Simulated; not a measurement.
Diatomic BH, closed-shell singlet (the spin of the measured ground state).

D_e counts from the fitted minimum to each atom's lowest state at the same level, without counterpoise. The singlet is restricted.

Cores are frozen in the correlated methods. CBS: X⁻³ extrapolation of the correlation energy, Hartree–Fock from the larger set.

The values were computed with Gaussian orbitals. Values without a source in brackets are computed.

### Question
Estimate the bond energy D_e that SVWN5/def2-TZVPP returns for this input.

### Answer
3.90 eV
